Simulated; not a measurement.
fcc Ag

Level of theory: PBE (plane waves, PAW).

Settings: plane-wave cutoff 500 eV, 14×14×1 k mesh (along the axes of the cell as run), Fermi–Dirac smearing 0.1 eV, scalar-relativistic PAW data made under PBE.

Cell: relaxed at this level.

| Quantity | Result |
|---|---|
| surface energy of the (210) face | 0.91 J/m² |
| work function of the (210) face | 4.10 eV |

The slab of 20 atoms is relaxed and unreconstructed.

Computed values are for the static lattice.
